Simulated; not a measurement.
CHF3, singlet in 6-31G*: errors against RCCSDT(Q)

Geometry: MP2(full)/6-31G*, from the G2/97 set.

```
atom    x (Å)    y (Å)    z (Å)
   C   0.0000   0.0000   0.3667
   H   0.0000   0.0000   1.4552
   F   0.0000   1.2582  -0.1030
   F   1.0896  -0.6291  -0.1030
   F  -1.0896  -0.6291  -0.1030
```

Basis 6-31G* (Cartesian d functions). Correlated methods freeze the noble-gas cores, which leaves 26 electrons in 58 orbitals. R marks a restricted (for open shells ROHF) determinant. Active spaces: frontier = (8e, 8o) about the gap.

Full CI isn't at hand for all of this; RCCSDT(Q) serves as the reference, and is uncertain by about the last step of the cluster series.

* UHF ⟨S²⟩: 0.000
* T1 diagnostic (RCCSD): 0.0122
* largest doubles amplitude (RCCSD): 0.031

Q: From what is known of these methods and the diagnostics, rank them by the size of their error in total energy against RCCSDT(Q) in 6-31G*, smallest first (an estimate: the text doesn't fix the numbers).
A. RCCSDT
B. RCCSD
C. MRCISD (frontier space)
D. CASSCF (frontier space)
E. RMP2

A: A (0.70 kcal/mol), B (9.99 kcal/mol), E (16.31 kcal/mol), C (38.02 kcal/mol), D (334.95 kcal/mol).

All errors are against RCCSDT(Q) in 6-31G*. Within each family the higher level lies nearer, as is usual though not guaranteed.

Atomization energy (electronic, same basis, no zero-point term; atoms at the same level, unrestricted beside the R rows where the molecule is a closed shell, with restricted open-shell steps beyond CCSDT(Q)) at RCCSDT(Q): 1797.3 kJ/mol. Errors of other levels:

```
   level  error (kJ/mol)
     RHF          -497.1
    RMP2            77.4
    CISD          -195.7
   RCCSD           -27.6
RCCSD(T)            -2.4
 BCCD(T)            -1.0
  RCCSDT            -2.6
```

This basis is far from its limit, so the value isn't to be set against a measured one. Truncated CI isn't size-consistent, which counts against it in atomization.

Cost: 61 timed runs behind this took 0.03 to 29 s of wall time each (median 0.64 s), on 1 to 2 threads of various AMD EPYC, Arm Neoverse and Intel Xeon processors, plus one NVIDIA H100 GPU for 3 of the runs. For example: CCSD(T)/6-31G (4 runs), 0.15 to 0.18 s each on one thread; CCSD(T)/6-31G* (5 runs), 0.15 to 1.6 s each on one thread; CCSDT(Q)/6-31G* (5 runs), 0.97 to 12 s each on 1 to 2 threads, plus one NVIDIA H100 GPU for one of the runs; CCSDTQ/6-31G* (2 runs), 17 s each on one thread. Each time covers all that its run computed. The hosts and some GPUs were shared, so the times are rough. The program was a development build.
